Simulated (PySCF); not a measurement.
Species: C5H6O.
Atom-mapped SMILES: `[CH3:1][c:2]1[cH:3][cH:4][cH:5][o:6]1` (hydrogens: H7, H8, H9 on C1; H10 on C3; H11 on C4; H12 on C5)

Cartesian coordinates in Å at the PBE0-D3(BJ)/def2-SVP level; atoms count from 1:
```
atom  x, y, z in Å
C1     1.8638    0.1838    0.3687
C2     0.4163    0.0502    0.0847
C3    -0.3890   -1.0158   -0.2014
C4    -1.7085   -0.4898   -0.3784
C5    -1.5997    0.8536   -0.1879
O6    -0.3216    1.1852    0.0944
H7     2.0385    0.6210    1.3648
H8     2.3591    0.8358   -0.3688
H9     2.3446   -0.8023    0.3348
H10   -0.0744   -2.0545   -0.2760
H11   -2.6158   -1.0400   -0.6179
H12   -2.3133    1.6728   -0.2171
```

Computed with PySCF 2.14.0, density-fitted response routines, TDDFT PBE0/def2-SVPD, vertical, gas phase, core orbitals frozen in the response.

Transition dipole moments from the ground state, in atomic units and in the frame of the coordinates above (overall signs are arbitrary), for the states with f of 0.002 or more among the lowest 7:

```
state  E (hartree)      μx      μy      μz
   S1       0.2234  -0.016   0.025  -0.118
   S2       0.2253   1.191  -0.303   0.179
   S3       0.2453  -0.042  -0.025   0.211
   S4       0.2497   0.164   0.134   0.046
   S5       0.2603   0.045   0.031  -0.241
   S6       0.2756  -0.036  -0.026   0.185
   S7       0.2837  -0.044  -0.030   0.256
```

Q: What oscillator strength does each state have?

A: f = (2/3) ΔE |μ|² with ΔE in hartree (27.2114 eV).

| state | \|μ\|² (au) | \|μ\| (D) | f |
| --- | --- | --- | --- |
| S1 | 0.015 | 0.31 | 0.002 |
| S2 | 1.542 | 3.16 | 0.232 |
| S3 | 0.047 | 0.55 | 0.008 |
| S4 | 0.047 | 0.55 | 0.008 |
| S5 | 0.061 | 0.63 | 0.011 |
| S6 | 0.036 | 0.48 | 0.007 |
| S7 | 0.068 | 0.66 | 0.013 |

Q: Which bond between heavy atoms lies closest to the direction of the S2 transition dipole?

A: C3–C4, at 7° from it; next C1–C2 at 19°.

Q: What angle do the transition dipoles of S5 and S7 make?

A: |cos θ| = |μa·μb| / (|μa| |μb|) = 1.00, so θ ≈ 1° (taken between 0 and 90°, since the signs are arbitrary).

Q: What peak molar absorption coefficient would the strongest computed level give as a lone Gaussian band 0.5 eV wide at half height?

A: ε(max) = 2.175×10⁸ f / FWHM, with the width in cm⁻¹. S2: 2.175×10⁸ × 0.2316 / 4033 ≈ 12000 L mol⁻¹ cm⁻¹.

All these states lie below the vertical ionisation energy of 8.39 eV (ΔSCF).

Run time: the TDDFT PBE0/def2-SVPD run behind this (12 atoms in its input) took 32 s of wall time on one thread of Arm Neoverse V1, with a peak memory of 0.8 GiB. The host was shared with other jobs.
